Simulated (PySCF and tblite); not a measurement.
Values are calculated unless marked as measured or tabulated.
1,3,5-Trioxane, C3H6O3, numbered as in [CH2:1]1[O:2][CH2:3][O:4][CH2:5][O:6]1.

Search: ETKDG and KDG, MMFF94s, GFN2-xTB, 60 starts; geometries at PBE0-D3(BJ)/def2-SVP. Energies: CAM-B3LYP-D3(BJ)/def2-TZVP, with GFN2-xTB thermal terms (modes under about 100 cm⁻¹ blended into free rotors). Symmetry numbers and mirror images are counted. Conformers within 3 kcal/mol (GFN2-xTB free energy) were kept, 3 at most. Couplings: B3LYP/6-31G* with pcJ-1 on H (gas phase; spin-dipole term only for pairs with B, N, F, Si or P). Couplings are for ¹H. H–H couplings come out 0.1 to 0.9 Hz lower than with pcJ-1 on all atoms. (PySCF 2.14, tblite 0.8.)

The 6-ring runs over atoms 1–2–3–4–5–6. Of a mirror pair one member is shown.

```
conformer                                                          shape  weight %
        1                                                   6-ring chair      99.8
        2  6-ring twist-boat (ring torsions 66, -31, -31, 66, -32, -31°)       0.2
```

Problem. Give the couplings in each conformer and the averages at 298.15 K (pairs that fast motion interchanges averaged).

Solution. 
| coupling | pairs | 1 | 2 | average (Hz) |
| --- | --- | --- | --- | --- |
| ²J(H1,H1) | 3 | -7.8 | -4.7 | -7.8 |

Timing: the calculation behind this (12 atoms in its input) took 61 s on one thread of Arm Neoverse V1. The host was shared with other jobs, which can slow a run.
